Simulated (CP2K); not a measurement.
**CH4FSi (SMILES FC[SiH2]) at IPEA1-xTB**

Aim: the energy change on altering one bond length of CH4FSi at IPEA1-xTB, from 2 runs. 

The calculation is run with CP2K 2026.2.

5 further runs of the same task are left out: 1 that didn't finish, 4 set aside as unsound or not needed.

## Step 1: The molecule

CH4FSi has 7 atoms, charge 0, and is taken as a doublet. SMILES: `FC[SiH2]`. The shape is that of a GFN2-xTB optimisation. This is one conformer, not always the lowest.

Bond lengths: F1–C2 1.381 Å, C2–Si3 1.915 Å, C2–H4 1.094 Å, C2–H5 1.096 Å, Si3–H6 1.455 Å, Si3–H7 1.457 Å. Angles: F1–C2–Si3 110.5°, F1–C2–H4 106.4°, F1–C2–H5 106.0°, Si3–C2–H4 113.1°, Si3–C2–H5 112.2°, C2–Si3–H6 111.4°, C2–Si3–H7 109.2°, H4–C2–H5 108.3°, H6–Si3–H7 116.0°.

## Step 2: Energy and forces at IPEA1-xTB

Contents of qs.inp:

```
&GLOBAL
 PROJECT_NAME qs
 RUN_TYPE ENERGY_FORCE
 PRINT_LEVEL MEDIUM
&END GLOBAL

&FORCE_EVAL
 METHOD QS
 &DFT
  MULTIPLICITY 2
  UKS T
  &QS
   METHOD XTB
   EPS_DEFAULT 1.0E-10
   &XTB
    GFN_TYPE TBLITE
    &TBLITE
     METHOD IPEA1
    &END TBLITE
    CHECK_ATOMIC_CHARGES F
   &END XTB
  &END QS
  &POISSON
   PERIODIC NONE
   POISSON_SOLVER ANALYTIC
  &END POISSON
  &SCF
   SCF_GUESS ATOMIC
   EPS_SCF 1.0E-06
   MAX_SCF 150
   ADDED_MOS 4
   &DIAGONALIZATION
    ALGORITHM STANDARD
   &END DIAGONALIZATION
   &MIXING
    METHOD DIRECT_P_MIXING
    ALPHA 0.4
   &END MIXING
  &END SCF
  &PRINT
   &MOMENTS
    PERIODIC F
    REFERENCE COM
    MAX_MOMENT 1
   &END MOMENTS
   &MO ON
    ENERGIES T
    OCCUPATION_NUMBERS T
    NDIGITS 6
    &EACH
     QS_SCF 0
    &END EACH
    ADD_LAST NUMERIC
   &END MO
   &HIRSHFELD OFF
   &END HIRSHFELD
  &END PRINT
 &END DFT
 &SUBSYS
  &CELL
   ABC 11.9 10.5 10.8
   PERIODIC NONE
  &END CELL
  &COORD
   F      3.995935     5.188225     5.377645
   C      5.246595     4.982915     4.827985
   Si     6.608145     5.222695     6.152755
   H      5.235715     3.975385     4.402235
   H      5.336355     5.702295     4.006505
   H      6.502755     6.524615     6.793495
   H      7.904065     4.898905     5.571825
  &END COORD
 &END SUBSYS
 &PRINT
  &FORCES ON
  &END FORCES
 &END PRINT
&END FORCE_EVAL
```

Run with:

```
OMP_NUM_THREADS=1 cp2k.psmp -i qs.inp > qs.out 2>&1
```

The log of the run:

```text
CP2K| version string:                                       CP2K version 2026.2
[...]
 GLOBAL| Method name                                                        CP2K
[...]
 GLOBAL| Run type                                                   ENERGY_FORCE
[...]
                             - Atoms:                                          7
[...]
                             - Spherical basis functions:                     27
[...]
 Number of electrons:                                                         10
[...]
  *** SCF run converged in    12 steps ***
[...]
  Fermi energy:                                                -0.33369772410863
[...]
 TB_DIPOLE| Moment [Debye]          1.39263656      -0.37939376      -0.61654742
 TB_DIPOLE| Derivative [a.u.]       0.00000000       0.00000000       0.00000000
[...]
 ENERGY| Total FORCE_EVAL ( QS ) energy [hartree]            -11.868349446694520
 FORCES| Atomic forces [hartree/bohr]
 FORCES|   Atom     x               y               z               |f|
 FORCES|      1 -5.97497643E-03  2.53264171E-03  7.35560963E-03   9.80915952E-03
 FORCES|      2  1.40720520E-02  1.60690112E-03  2.76874789E-03   1.44315884E-02
 FORCES|      3  4.52685495E-04 -2.83545406E-03  1.12174467E-02   1.15791120E-02
 FORCES|      4 -8.07842071E-04 -1.32221606E-03 -5.93739269E-03   6.13624446E-03
 FORCES|      5 -1.72956497E-03 -4.25433159E-04 -7.95532303E-03   8.15227287E-03
 FORCES|      6  4.04922418E-03 -8.14426195E-03 -9.93804453E-03   1.34718205E-02
 FORCES|      7 -1.00615782E-02  8.58782240E-03  2.48895605E-03   1.34603474E-02
 FORCES| Sum    -9.19403442E-17 -7.11236625E-17 -7.37257477E-18
 FORCES| Total atomic force                                       1.16472989E-16
[...]
```

Run time: 0.28 s. Hardware: 1 thread of Arm Neoverse V1, shared host.

## Step 3: The distorted shape, same level

Contents of mol.inp:

```
&GLOBAL
  PROJECT_NAME mol
  RUN_TYPE ENERGY_FORCE
  PRINT_LEVEL MEDIUM
&END GLOBAL
&FORCE_EVAL
  METHOD Quickstep
  &DFT
    CHARGE 0
    MULTIPLICITY 2
    UKS T
    &QS
      METHOD XTB
      EPS_DEFAULT 1.0E-10
      &XTB
        GFN_TYPE TBLITE
        &TBLITE
          METHOD IPEA1
        &END TBLITE
        CHECK_ATOMIC_CHARGES F
      &END XTB
    &END QS
    &POISSON
      PERIODIC NONE
      POISSON_SOLVER ANALYTIC
    &END POISSON
    &SCF
      SCF_GUESS ATOMIC
      EPS_SCF 1.0E-06
      MAX_SCF 150
      ADDED_MOS 4
      &DIAGONALIZATION
        ALGORITHM STANDARD
      &END DIAGONALIZATION
      &MIXING
        METHOD DIRECT_P_MIXING
        ALPHA 0.4
      &END MIXING
    &END SCF
    &PRINT
      &MOMENTS
        PERIODIC F
        REFERENCE COM
        MAX_MOMENT 1
      &END MOMENTS
      &MO ON
        ENERGIES T
        OCCUPATION_NUMBERS T
        NDIGITS 6
        &EACH
          QS_SCF 0
        &END EACH
        ADD_LAST NUMERIC
      &END MO
      &HIRSHFELD OFF
      &END HIRSHFELD
    &END PRINT
  &END DFT
  &SUBSYS
    &CELL
      ABC [angstrom] 12.2 10.5 10.8
      PERIODIC NONE
    &END CELL
    &COORD
      F      4.020846     5.229294     5.487597
      C      5.521684     4.982915     4.827985
      Si     6.883233     5.222695     6.152755
      H      5.510804     3.975385     4.402235
      H      5.611444     5.702295     4.006505
      H      6.777843     6.524615     6.793495
      H      8.179154     4.898905     5.571825
    &END COORD
  &END SUBSYS
  &PRINT
    &FORCES ON
    &END FORCES
  &END PRINT
&END FORCE_EVAL
```

Run with:

```
OMP_NUM_THREADS=1 cp2k.psmp -i mol.inp > mol.out 2>&1
```

The log of the run:

```text
CP2K| version string:                                       CP2K version 2026.2
[...]
 GLOBAL| Method name                                                        CP2K
[...]
 GLOBAL| Run type                                                   ENERGY_FORCE
[...]
                             - Atoms:                                          7
[...]
                             - Spherical basis functions:                     27
[...]
 Number of electrons:                                                         10
[...]
  *** SCF run converged in    13 steps ***
[...]
  Fermi energy:                                                -0.33783426955874
[...]
 TB_DIPOLE| Moment [Debye]          2.42980968      -0.47885962      -0.83839195
 TB_DIPOLE| Derivative [a.u.]       0.00000000       0.00000000       0.00000000
[...]
 ENERGY| Total FORCE_EVAL ( QS ) energy [hartree]            -11.839297100181442
 FORCES| Atomic forces [hartree/bohr]
 FORCES|   Atom     x               y               z               |f|
 FORCES|      1  8.73258105E-02 -1.38087294E-02 -3.78368491E-02   9.61670699E-02
 FORCES|      2 -4.53862371E-02  1.27210367E-02  3.21944583E-02   5.70808063E-02
 FORCES|      3 -7.55064466E-03 -2.28357529E-03  1.33114792E-02   1.54732812E-02
 FORCES|      4 -1.24930238E-02  4.03148274E-03  1.41099489E-03   1.32030074E-02
 FORCES|      5 -1.40860446E-02 -7.93039168E-04  6.68885286E-04   1.41241981E-02
 FORCES|      6  3.69457481E-03 -7.82670443E-03 -1.00938045E-02   1.32963181E-02
 FORCES|      7 -1.15044350E-02  7.95952876E-03  3.44835831E-04   1.39937499E-02
 FORCES| Sum    -6.41847686E-17  8.84708973E-17  4.40728183E-17
 FORCES| Total atomic force                                       1.17852440E-16
[...]
```

Wall time 0.28 s (1 thread of Arm Neoverse V1, shared host).

## Step 4: What came out

Level: IPEA1-xTB.

```
                                                         quantity         value
                                        first shape: total energy  -11.86835 Eh
           first shape: dipole moment (from atomic charges alone)        1.57 D
                  first shape: HOMO energy (highest over α and β)      -9.37 eV
                   first shape: LUMO energy (lowest over α and β)      -8.80 eV
                            first shape: largest force on an atom    0.742 eV/Å
                                    distorted shape: total energy  -11.83930 Eh
       distorted shape: dipole moment (from atomic charges alone)        2.61 D
              distorted shape: HOMO energy (highest over α and β)      -9.48 eV
               distorted shape: LUMO energy (lowest over α and β)      -8.91 eV
                        distorted shape: largest force on an atom    4.945 eV/Å
energy change with the F1–C2 bond stretched from 1.381 to 1.658 Å      0.791 eV
```

In words: With the F1–C2 bond stretched from 1.381 to 1.658 Å the energy rises by 0.79 eV (18.2 kcal/mol). The first shape isn't relaxed at this level, so the change isn't measured from a minimum. The largest force (first shape) is 0.74 eV/Å: the shape isn't a stationary point for this species at this level. The dipole (first shape) comes from point charges on the atoms alone, without atomic dipoles, so it is partial. The dipole (distorted shape) comes from point charges on the atoms alone, without atomic dipoles, so it is partial.
